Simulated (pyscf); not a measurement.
Routes from O=SiH₂ + H₂

Candidate steps break at most two bonds and form at most two. Each was searched with GFN2-xTB (tblite) first. Structures and frequencies: ωB97X-D3(BJ)/def2-SVP in PySCF. Energies: ωB97M-D3(BJ)/def2-TZVP, kcal/mol, from the separated reactants, singlet surface; ΔG‡ with ideal gas, 1 atm, RRHO with modes under 100 cm⁻¹ raised to 100, one conformer, R ln 2 for chiral ones without a mode under 150 cm⁻¹.

```csv
products,type,ΔE‡,ΔE,ΔG‡ 298 K,ΔG‡ 900 K,ν‡ (cm⁻¹)
HO–SiH₃,addition across a multiple bond or ene-type step,19.2,-49.1,28.7,46.8,1468i
O=SiH₂ + H₂,four-centre exchange,33.8,0.0,43.5,61.7,1591i
HO–SiH: [singlet] + H₂,concerted two-bond exchange,52.4,-3.0,60.2,78.0,2117i
SiH₂ [singlet] + H₂O,concerted two-bond exchange,79.5,+26.6,86.4,101.5,1394i
```

Row 4: On the product side the descent ends in an adduct with a O–Si contact, 19.8 kcal/mol under the separated species and 74.4 kcal/mol under the saddle at ωB97X-D3(BJ)/def2-TZVP. 

Plain bond fissions and candidates not yet searched are not listed, and one of them may be faster. Each barrier is that of the saddle found; lower ones may exist. A restricted solution here is unstable towards spin polarisation, so biradical character is likely and single-reference numbers are less safe.
